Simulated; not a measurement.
Two structures of C$_{2}$H$_{3}$Cl$_{2}$F, singlet, reached by relaxing down either side of one saddle point (PBE0-D4/def2-TZVP). Energies are electronic, without zero-point energy. Program: an electronic-structure code. Basis: def2-TZVPP and def2-QZVPP. Cores are frozen in the correlated methods. Extrapolation: Hartree–Fock as exp(−7.88 √X), correlation as X^−2.97. First:

```
8
angstrom
F -0.3842 -1.4568 0.8487
C -0.2950 -0.5770 -0.1690
Cl 0.6333 -1.3529 -1.4700
Cl -1.9446 -0.2482 -0.7409
C 0.3765 0.6837 0.2955
H 1.3759 0.4383 0.6565
H 0.4492 1.3941 -0.5254
H -0.2111 1.1186 1.1047
```

Second:

F1  (-0.559, -0.733, 2.278)
C2  (-0.071, -0.214, -0.907)
Cl3  (0.807, -1.617, -1.342)
Cl4  (-1.682, -0.174, -1.484)
C5  (0.457, 0.768, -0.185)
H6  (1.487, 0.712, 0.141)
H7  (-0.128, 1.648, 0.049)
H8  (-0.310, -0.389, 1.451)
(Å)

Task: Which bonds change from the first to the second?

Result: C₂H₃Cl₂F (CC(F)(Cl)Cl) → C₂H₂Cl₂ (C=C(Cl)Cl) + HF; bonds formed: F1–H8; bonds broken: F1–C2, C5–H8.

Task: Give the saddle point's structure and its height above each. (Judge from chemistry; the value comes from the calculation.)

Result: The calculation gives: 69.69 kcal/mol above the first and 54.08 kcal/mol above the second (CCSD(T) at an estimated basis limit (MP2 extrapolated from triple and quadruple zeta, plus CCSD(T) − MP2 in triple zeta)).
```json
{"atom": "F1", "x (Å)": "-0.6585", "y (Å)": "-1.0024", "z (Å)": "1.3255"}
{"atom": "C2", "x (Å)": "-0.1819", "y (Å)": "-0.3641", "z (Å)": "-0.5111"}
{"atom": "Cl3", "x (Å)": "0.7371", "y (Å)": "-1.6914", "z (Å)": "-1.0234"}
{"atom": "Cl4", "x (Å)": "-1.7398", "y (Å)": "-0.2531", "z (Å)": "-1.1664"}
{"atom": "C5", "x (Å)": "0.4248", "y (Å)": "0.7432", "z (Å)": "0.1166"}
{"atom": "H6", "x (Å)": "1.5079", "y (Å)": "0.7622", "z (Å)": "0.1013"}
{"atom": "H7", "x (Å)": "-0.0902", "y (Å)": "1.6902", "z (Å)": "0.0090"}
{"atom": "H8", "x (Å)": "0.0006", "y (Å)": "0.1152", "z (Å)": "1.1486"}
```

The T1 diagnostic stays at or below 0.019.

For scale, one of the runs: CCSD(T)/def2-TZVPP, 219 basis functions (an equivalent command: `dft run in.yaml --threads 4`). Time: 92 s of wall clock on 4 CPU threads; the host was shared. Peak host memory: 3.4 GiB.
